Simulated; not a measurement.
Born–Oppenheimer molecular dynamics of ClH$_{4}$NSi (7 atoms, charge 0, multiplicity 1). It starts from a relaxed structure.

Level of theory: RKS B3LYP/def2-SVP.

- ensemble: NVT, Langevin thermostat
- time step: 1 fs
- steps asked: 250
- set temperature: 700 K
- friction: 0.005 /fs
- seed: 568990

First frame:

```xyz
7
Properties=species:S:1:pos:R:3
Si 0.002 -0.016 0.058
N 0.072 -0.142 1.771
H -0.776 -0.311 2.305
H 0.713 0.445 2.298
H 1.393 0.006 -0.458
Cl -0.926 1.722 -0.671
H -0.791 -1.156 -0.464
```

Q: What does the run give?

A: All steps were run.

```json
{
  "steps done": "250",
  "time covered": "250 fs",
  "mean temperature over the second half": "430 K",
  "spread of the potential energy over the second half": "12.1 meV per atom",
  "mean potential energy of the second half above the start": "40.9 meV per atom"
}
```

The mean temperature of the second half is 39 % below the set value. A run of 0.25 ps of so small a system gives no equilibrium averages.

Q: What happens to the structure?

A: The same pairs are bonded in the first frame and the last. Pairs count as bonded within 1.25 times the sum of covalent radii (0.12 Å more for H–H). This is one draw of velocities; another would differ in detail.

Q: How do temperature and energy run in time?

A: 
```tsv
time (fs)	T (K)	potential energy less start (eV)
0	600	0.000
8	317	0.251
16	196	0.329
24	117	0.342
32	323	0.218
40	541	0.123
48	366	0.323
56	309	0.499
64	658	0.250
72	613	0.166
80	393	0.441
88	452	0.442
96	381	0.495
104	575	0.248
112	419	0.235
120	283	0.331
128	291	0.223
136	376	0.113
144	368	0.178
152	214	0.332
160	376	0.286
168	254	0.402
176	555	0.185
184	497	0.319
192	562	0.293
200	555	0.360
208	599	0.267
216	490	0.367
224	357	0.365
232	371	0.313
240	441	0.324
248	607	0.299
```

The run took 8.5 min on 1 thread of Arm Neoverse V1, with other jobs on the host, peak memory 0.12 GiB.
